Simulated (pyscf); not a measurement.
`[SiH3][NH][Si]([SiH3])([SiH3])[SiH3]` + `[H]` [doublet] → `[SiH2][Si]([SiH3])([SiH3])[NH][SiH3]` [doublet] + `[H][H]` (hydrogen abstraction; doublet surface; H–Si broken, H–H formed). PySCF, gas phase, ωB97X-D3(BJ)/def2-SVP geometries. Energies in kJ/mol from the separated reactants.

```tsv
level	barrier	reaction energy
PBE/def2-TZVP	-4.0	-77.9
r²SCAN/def2-TZVP	___	-85.0
B3LYP-D3(BJ)/def2-TZVP	___	___
M06-2X/def2-TZVP	15.7	-79.9
ωB97M-D3(BJ)/def2-TZVP	13.4	-68.3
HF/def2-TZVP	44.7	-45.6
```

### Question
Some entries are withheld; supply them.

### Answer

- r²SCAN/def2-TZVP, barrier: -9.4
- B3LYP-D3(BJ)/def2-TZVP, barrier: -4.5
- B3LYP-D3(BJ)/def2-TZVP, reaction energy: -83.1

At PBE, r²SCAN, B3LYP-D3(BJ) this geometry lies under the reactants; that is no barrier but a single point on another level's saddle; such a level's own saddle, if it has one, lies nearer that side and is low. One saddle was located; it need not be the lowest between these sides. The angle at the transferred H is 180°.
